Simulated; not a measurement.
Anatase TiO₂ (metastable phase), treated with PBE (PAW).

Run with plane-wave cutoff 500 eV, 8×8×1 k mesh (along the axes of the cell as run), gaussian smearing 0.02 eV, scalar-relativistic PAW data made under PBE.

Task: What does this level give for the surface energy of the (001) face?

Result: 
- surface energy of the (001) face = 1.04 J/m²

The slab of 24 atoms is relaxed and unreconstructed.

The result took around 13 core-minutes (rough).
